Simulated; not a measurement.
Relaxed structures of CH2OS2, singlet (PBE0-D4/def2-TZVP; forces vanish, vibrations not checked; lower isomers may exist, and structures with a doubtful reference or unclear bonds are left out; Å). Basis: def2-TZVPP; cores frozen in the correlated methods.

Question: Rank them by CCSD(T) energy, lowest first, and give each one's height above the lowest. Links in brackets join atoms within 1.22 times the sum of their covalent radii (1.1 for two metals). (An estimate is asked for; the value comes from the calculation.)
A.
CH₂OS₂ ([O][CH][SH][S])
```
6
angstrom
S -1.0501 1.7155 1.9120
C 0.4707 0.3797 -0.3411
O 1.1249 -0.5112 -0.7491
S 0.7440 1.1997 1.3215
H -0.4095 0.8550 -0.8179
H 1.0874 -0.0054 1.8631
```
B.
CH₂OS₂ ([S][O][CH][SH])
```
6
angstrom
S -1.1608 -1.0741 0.2795
C 0.0922 -0.4233 -0.6525
O 0.7101 0.5893 -0.2264
S 0.1946 1.2026 1.2852
H 0.4015 -0.8312 -1.6108
H -1.3782 -2.0428 -0.6546
```
C.
CH₂OS₂ ([S][CH][O][SH])
```
6
angstrom
S -1.0590 -1.2594 -0.2120
C 0.1510 -0.3369 -0.7584
O 0.7396 0.6800 -0.1567
S 0.2576 1.1759 1.3792
H 0.6196 -0.4786 -1.7320
H -0.7090 0.2191 1.4799
```
D.
CH₂OS₂ ([OH][S][CH][S])
```
6
angstrom
S -1.0636 -1.1565 -0.0504
C 0.1558 -0.3489 -0.7826
O 0.1906 1.0765 1.3337
S 0.9489 0.9533 -0.0748
H 0.5422 -0.5901 -1.7722
H -0.4948 0.3419 1.3172
```

Answer: The calculation gives: D (0.000 eV), C (0.462 eV), A (0.657 eV), B (1.412 eV). Heights count from the lowest.

T1 diagnostic: at most 0.030. The T1 diagnostic is large here, which may signal multireference character or strong orbital relaxation, so CCSD(T) is less sure.

For scale, one of the runs: CCSD(T)/def2-TZVPP, 174 basis functions, launched by `dft run in.yaml --threads 2 --pin off --events-out ev --progress --plain --max-ram 4352MiB`. Hardware: 2 CPU threads of an Intel Xeon 6975P-C, shared host. Wall time 15 s; peak host memory 1.6 GiB.
